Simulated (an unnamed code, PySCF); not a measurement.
System: C2H4O, charge 0, multiplicity 3. SMILES of the parent species: CC=O
Geometry from a B3LYP-D3(BJ)/def2-TZVP (unnamed code) optimisation:
```xyz
7

C     -1.1525     0.1553    -0.1264
C      0.2371     0.1008     0.4803
O      1.1785    -0.3792    -0.2925
H     -1.1906     0.8124    -1.0037
H     -1.8433     0.5285     0.6281
H     -1.4691    -0.8423    -0.4319
H      0.5679     0.9978     1.0241
```
Charge 0, spin multiplicity 3.

Dipole moments at this geometry, in debye (magnitudes).

```csv
level,program,dipole (D)
HF/def2-TZVPD,PySCF,1.62
SVWN5/def2-TZVPD,unnamed code,2.01
revPBE/def2-TZVPD,unnamed code,1.82
BP86/def2-TZVPD,PySCF,1.87
TPSS/def2-TZVPD,PySCF,1.81
r2SCAN/def2-TZVPD,unnamed code,1.80
B97M-V/def2-TZVPD,unnamed code,1.69
BHLYP/def2-TZVPD,unnamed code,1.71
TPSSh/def2-TZVPD,PySCF,1.77
r2SCANh/def2-TZVPD,unnamed code,1.77
r2SCAN0/def2-TZVPD,unnamed code,1.74
M06-2X/def2-TZVPD,PySCF,1.75
CAM-B3LYP/def2-TZVPD,PySCF,1.80
CCSD(T)/aug-cc-pVDZ,unnamed code,1.69
```
